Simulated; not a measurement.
**Molecular dynamics of FH₅SSi**

input.yaml

```yaml
crystal:
  periodic: [false, false, false]
  atoms:
    - { symbol: Si, position_ang: [-0.18995, 0.031168, -0.104664] }
    - { symbol: H, position_ang: [-0.205327, 0.43643, 1.523833] }
    - { symbol: H, position_ang: [0.921379, -0.905814, 0.221537] }
    - { symbol: H, position_ang: [0.01525, 1.456639, -0.452387] }
    - { symbol: F, position_ang: [-0.659327, -0.645748, -1.525439] }
    - { symbol: S, position_ang: [-2.582597, -0.158822, 0.707046] }
    - { symbol: H, position_ang: [-2.412147, -1.453966, 1.066458] }
    - { symbol: H, position_ang: [-1.322781, 0.26131, 1.511317] }
basis:
  gaussian: { orbitals: def2-SVP }
hamiltonian:
  xc: b3lyp
  dispersion: d4
md:
  timestep: 0.5
  n_steps: 200
  ensemble: nve
  temperature: 100.0
  initial_velocities: maxwell_boltzmann
  seed: 5488
```

Launched with:

```bash
$ dft run input.yaml --threads 1 --pin off --max-ram 2048MiB --backend cpu --events-out ev --progress --plain --runs-dir out
```

It starts at the highest image of a converged band. Of that band: Neighbouring images differ by up to 1.8 eV, so the band resolves the path poorly. A vibrational analysis at the climbing image gives one clearly imaginary mode, 1161i cm⁻¹: a first-order saddle point.

Output, in part (step lines, the closing report, with atoms numbered from 0):

```
md step     0: t =     0.00 fs  T =   100.0 K  F+E_penalty+E_count = -21503.77036983 eV  E_kin = 0.077556 eV  conserved = -21503.69281383 eV  (23 SCF iters)
md step     1: t =     0.50 fs  T =    99.1 K  F+E_penalty+E_count = -21503.76965745 eV  E_kin = 0.076847 eV  conserved = -21503.69281021 eV  (22 SCF iters)
md step     2: t =     1.00 fs  T =    96.3 K  F+E_penalty+E_count = -21503.76750426 eV  E_kin = 0.074705 eV  conserved = -21503.69279905 eV  (22 SCF iters)
md step     3: t =     1.50 fs  T =    91.9 K  F+E_penalty+E_count = -21503.76408724 eV  E_kin = 0.071305 eV  conserved = -21503.69278194 eV  (22 SCF iters)
md step     4: t =     2.00 fs  T =    86.3 K  F+E_penalty+E_count = -21503.75967731 eV  E_kin = 0.066916 eV  conserved = -21503.69276123 eV  (22 SCF iters)
md step     5: t =     2.50 fs  T =    79.8 K  F+E_penalty+E_count = -21503.75460292 eV  E_kin = 0.061863 eV  conserved = -21503.69273962 eV  (22 SCF iters)
md step     6: t =     3.00 fs  T =    72.8 K  F+E_penalty+E_count = -21503.74920658 eV  E_kin = 0.056487 eV  conserved = -21503.69271987 eV  (22 SCF iters)
md step     7: t =     3.50 fs  T =    65.9 K  F+E_penalty+E_count = -21503.74380204 eV  E_kin = 0.051098 eV  conserved = -21503.69270413 eV  (22 SCF iters)
[... lines left out ...]
Total energy: -21505.21763098 eV, -790.3021711784 hartree
Atom 0 at    -0.509160    -0.156000    -0.291046 Å, force    -1.274129    -0.460857    -1.056039 eV/Å
Atom 1 at     3.804840     3.528556     7.022882 Å, force     0.672928    -0.172895    -1.459264 eV/Å
Atom 2 at     0.425867    -1.062412     0.468770 Å, force    -0.377846     0.319307    -0.054977 eV/Å
Atom 3 at    -0.203948     1.314159    -0.296165 Å, force    -0.040008    -0.381079     0.128236 eV/Å
Atom 4 at    -0.301028    -0.659712    -1.914853 Å, force    -0.690733     0.601311     2.235769 eV/Å
Atom 5 at    -2.758515    -0.177553     0.725797 Å, force     2.309563    -0.130015    -1.208263 eV/Å
Atom 6 at    -2.799351    -1.517577     0.937860 Å, force     0.073145     0.051348    -0.044674 eV/Å
Atom 7 at     3.504902     3.605705     7.673542 Å, force    -0.672921     0.172880     1.459212 eV/Å
Dipole moment:     0.196049    -0.085324     0.265212 e Å
```

The steps, from the saved trajectory:

| time (fs) | T (K) | potential energy less start (eV) | conserved less start (meV/atom) |
| --- | --- | --- | --- |
| 0 | 100 | 0.000 | 0.00 |
| 3 | 73 | 0.021 | 0.01 |
| 6 | 39 | 0.048 | 0.02 |
| 9 | 26 | 0.058 | 0.02 |
| 12 | 38 | 0.048 | 0.01 |
| 15 | 57 | 0.033 | 0.01 |
| 18 | 60 | 0.031 | 0.02 |
| 21 | 80 | 0.016 | 0.02 |
| 24 | 130 | -0.023 | 0.03 |
| 27 | 269 | -0.131 | 0.02 |
| 30 | 595 | -0.383 | 0.07 |
| 33 | 1201 | -0.854 | -0.05 |
| 36 | 1754 | -1.283 | -0.10 |
| 39 | 2115 | -1.563 | 0.00 |
| 42 | 2404 | -1.786 | 0.04 |
| 45 | 2682 | -2.003 | -0.10 |
| 48 | 2859 | -2.141 | -0.14 |
| 51 | 2890 | -2.164 | -0.05 |
| 54 | 2733 | -2.042 | 0.05 |
| 57 | 2459 | -1.829 | 0.02 |
| 60 | 2216 | -1.642 | -0.10 |
| 63 | 2133 | -1.578 | -0.08 |
| 66 | 2295 | -1.702 | 0.03 |
| 69 | 2555 | -1.904 | 0.06 |
| 72 | 2737 | -2.046 | -0.04 |
| 75 | 2772 | -2.073 | -0.15 |
| 78 | 2672 | -1.996 | -0.09 |
| 81 | 2564 | -1.911 | 0.04 |
| 84 | 2457 | -1.828 | 0.05 |
| 87 | 2328 | -1.728 | -0.04 |
| 90 | 2174 | -1.609 | -0.11 |
| 93 | 2007 | -1.479 | -0.04 |
| 96 | 1924 | -1.414 | 0.07 |
| 99 | 1953 | -1.437 | 0.04 |

All steps were run. The conserved energy stayed within 0.17 meV per atom of its start (net change 0.067 meV per atom), so the integration is sound. The kinetic energy rose, since the run started high on the potential surface and went downhill. It ends in pieces (FH3SSi + H2), so much of that is their flight and rotation, not heat. A run of 0.1 ps of so small a system gives no equilibrium averages. The orbitals stay closed-shell, which can raise the energy where a bond breaks towards radicals; this wasn't checked here.

Between its relaxed ends the band would form Si1–S6, H2–H8 and break Si1–H2, S6–H8. These pairs go: Si1–S6 2.53 → 2.47 Å, H2–H8 1.13 → 0.72 Å, Si1–H2 1.68 → 9.26 Å, S6–H8 1.55 → 10.09 Å. In the last frame they stand as after the step (other bonds may differ from the relaxed reactants and products). It ends as FH3SSi + H2. Pairs count as bonded within 1.25 times the sum of covalent radii (0.12 Å more for H–H).

Last frame:

```xyz
8
Properties=species:S:1:pos:R:3
Si -0.509 -0.156 -0.291
H 3.805 3.529 7.023
H 0.426 -1.062 0.469
H -0.204 1.314 -0.296
F -0.301 -0.660 -1.915
S -2.759 -0.178 0.726
H -2.799 -1.518 0.938
H 3.505 3.606 7.673
```

The run took 7.1 min on 1 thread of Arm Neoverse V1, with other jobs on the host, peak memory 0.16 GiB.
